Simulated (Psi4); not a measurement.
# r2SCAN/aug-cc-pVTZ (sweep point 9) run of N2 (nitrogen)

Aim: the vertical ionisation energy of N2 (nitrogen) at r2SCAN/aug-cc-pVTZ (sweep point 9), from 2 runs. 

The calculation is run with Psi4 1.11.

### Step 1. The system as given

N2: 2 atoms, total charge 0, spin state singlet. As SMILES, `N#N`. The shape is that of a PBE0-D4/def2-TZVP optimisation.

Bond lengths: N1–N2 1.090 Å.

### Step 2. A single-point energy at r2SCAN/aug-cc-pVTZ (sweep point 9)

The input, job.dat:

```
memory 1600 mb

molecule {
  0 1
  N      0.465500    -0.150300     0.239800
  N     -0.465500     0.150300    -0.239800
  symmetry c1
}

set {
  basis aug-cc-pVTZ
  puream true
  scf_type pk
  dft_radial_points 99
  dft_spherical_points 590
}

energy_value, wavefunction = energy('r2scan', return_wfn=True)
```

Command:

```bash
$ psi4 -n 1 job.dat job.out
```

job.out:

```text
[...]
  Running in c1 symmetry.
[...]
  Nuclear repulsion =   23.798341769446306
[...]
  Multiplicity = 1
[...]
  Nalpha       = 7
  Nbeta        = 7
[...]
    Number of basis functions: 92
[...]
   @RKS iter   1:  -109.44244463042355   -4.13007e-01   4.54431e-03 ADIIS/DIIS
[...]
   @RKS iter   6:  -109.50955780330546   -1.95574e-08   1.29848e-07 DIIS
[...]
    Orbital Energies [Eh]
    ---------------------
    Doubly Occupied:
       1A    -14.263673     2A    -14.262151     3A     -1.094814
       4A     -0.522625     5A     -0.443280     6A     -0.443280
       7A     -0.395217
[...]
  @RKS Final Energy:  -109.50955780330546
   => Energetics <=
    Nuclear Repulsion Energy =             23.7983417694463064
    One-Electron Energy =                -194.8811746403377470
    Two-Electron Energy =                  75.2226996193876118
    DFT Exchange-Correlation Energy =     -13.6494245518016228
    Empirical Dispersion Energy =           0.0000000000000000
    VV10 Nonlocal Energy =                  0.0000000000000000
    Total Energy =                       -109.5095578033054551
[...]
 Multipole Moments:
 ------------------------------------------------------------------------------------
     Multipole            Electronic (a.u.)      Nuclear  (a.u.)        Total (a.u.)
 ------------------------------------------------------------------------------------
 L = 1.  Multiply by 2.5417464519 to convert [e a0] to [Debye]
 Dipole X            :         -0.0000000            0.0000000           -0.0000000
 Dipole Y            :          0.0000000            0.0000000            0.0000000
 Dipole Z            :          0.0000000            0.0000000            0.0000000
 Magnitude           :                                                    0.0000000
[...]
```

Wall time 8.4 s (1 thread of AMD EPYC 9R45 (Zen 5), shared host); peak memory 0.73 GiB.

### Step 3. The doublet cation, same level

The input, n2.in:

```
memory 1.6 GB

molecule m {
  1 2
  N      0.465500    -0.150300     0.239800
  N     -0.465500     0.150300    -0.239800
  symmetry c1
}

set globals {
  basis                aug-cc-pVTZ
  reference            uks
  puream               true
  scf_type             pk
  dft_radial_points    99
  dft_spherical_points 590
  maxiter              150
}

e_tot = energy("r2scan")
print_variables()
```

Command:

```bash
$ psi4 -n 1 n2.in n2.out
```

n2.out:

```text
[...]
  Running in c1 symmetry.
[...]
  Nuclear repulsion =   23.798341769446306
[...]
  Multiplicity = 2
[...]
  Nalpha       = 7
  Nbeta        = 6
[...]
    Number of basis functions: 92
[...]
   @UKS iter   1:  -108.92023077682649    1.09207e-01   2.34006e-03 DIIS/ADIIS
[...]
   @UKS iter   6:  -108.93630839889916   -4.88022e-08   3.47253e-07 DIIS
[...]
   @S^2 Observed:                7.544612952E-01
[...]
    Orbital Energies [Eh]
    ---------------------
    Alpha Occupied:
       1A    -14.753682     2A    -14.752169     3A     -1.538450
       4A     -0.977986     5A     -0.866537     6A     -0.856646
       7A     -0.856646
    Alpha Virtual:
       8A     -0.471959     9A     -0.471959    10A     -0.138409
      11A     -0.097113    12A     -0.097113    13A     -0.091769
      14A     -0.041594    15A     -0.018047    16A     -0.018047
      17A      0.060839    18A      0.068213    19A      0.068214
      20A      0.136052    21A      0.167204    22A      0.259521
      23A      0.259521    24A      0.290622    25A      0.290622
[...]
  @UKS Final Energy:  -108.93630839889916
   => Energetics <=
    Nuclear Repulsion Energy =             23.7983417694463064
    One-Electron Energy =                -188.6706985717744374
    Two-Electron Energy =                  69.1825565108571823
    DFT Exchange-Correlation Energy =     -13.2465081074282018
    Empirical Dispersion Energy =           0.0000000000000000
    VV10 Nonlocal Energy =                  0.0000000000000000
    Total Energy =                       -108.9363083988991576
[...]
 Multipole Moments:
 ------------------------------------------------------------------------------------
     Multipole            Electronic (a.u.)      Nuclear  (a.u.)        Total (a.u.)
 ------------------------------------------------------------------------------------
 L = 1.  Multiply by 2.5417464519 to convert [e a0] to [Debye]
 Dipole X            :          0.0000000            0.0000000            0.0000000
 Dipole Y            :          0.0000000            0.0000000            0.0000000
 Dipole Z            :          0.0000000            0.0000000            0.0000000
 Magnitude           :                                                    0.0000000
[...]
```

Run time: 12 s. Hardware: 1 thread of AMD EPYC 9R45 (Zen 5), shared host; peak memory 0.73 GiB.

### Step 4. Results

Level: r2SCAN/aug-cc-pVTZ (sweep point 9).

```
                                          quantity          value
                          singlet N2: total energy  -109.50956 Eh
                         singlet N2: dipole moment         0.00 D
                           singlet N2: HOMO energy      -10.75 eV
                           singlet N2: LUMO energy       -1.56 eV
                         singlet N2: HOMO–LUMO gap        9.19 eV
                      doublet cation: total energy  -108.93631 Eh
doublet cation: HOMO energy (highest over α and β)      -22.97 eV
 doublet cation: LUMO energy (lowest over α and β)      -20.41 eV
                              doublet cation: ⟨S²⟩          0.754
vertical ionisation energy (to the doublet cation)      15.599 eV
```

In words: Removing an electron at fixed nuclei costs 15.60 eV (1505 kJ/mol). −ε(HOMO) before ionisation, 10.75 eV, is 4.84 eV below this ionisation energy.
